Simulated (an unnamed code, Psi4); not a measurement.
Worked example: C3H4F2 + C2F4 → C2HF3 + C3H3F3

Species: C3H4F2 `C/C(F)=C/F`, singlet; C2F4 (tetrafluoroethylene) `FC(F)=C(F)F`, singlet; C2HF3 (trifluoroethylene) `FC=C(F)F`, singlet; C3H3F3 `CC(F)=C(F)F`, singlet. The partners trade CH3 for F; both sit on C, so the bond types are kept.

Shapes, held fixed at every level: PBE0-D4/def2-TZVP. Programs: the unnamed code. Electronic energies: no zero-point or thermal term.

At CCSD(T)/CBS estimate; 1 Eh = 2625.50 kJ/mol:

```
species  energy (Eh)
 C3H4F2  -316.108066
   C2F4  -475.194143
  C2HF3  -376.018607
 C3H3F3  -415.288970
```

Q: Work out ΔE of the reaction at this level.

A: 
1. Products less reactants: (-376.018607) + (-415.288970) − [(-316.108066) + (-475.194143)] = -0.005368 Eh = -14.1 kJ/mol.

Other levels give -14.9 (wB97M-V/def2-TZVPP) to -13.0 kJ/mol (PBE-D4/def2-TZVPP). No measured value is set beside it here. The CBS estimate extrapolates MP2 from def2-TZVPP and def2-QZVPP and adds CCSD(T) − MP2 in the triple-zeta set, cores frozen.

Timing: 24 of the runs behind this (inputs of 6 to 9 atoms) took 1.2 s to 5.1 min of wall time each (median 6 s), on 1 to 4 threads of AMD EPYC 9R45 (Zen 5) or Arm Neoverse V1 (where recorded). Some hosts were shared, so the times are rough. The unnamed code was a development build.
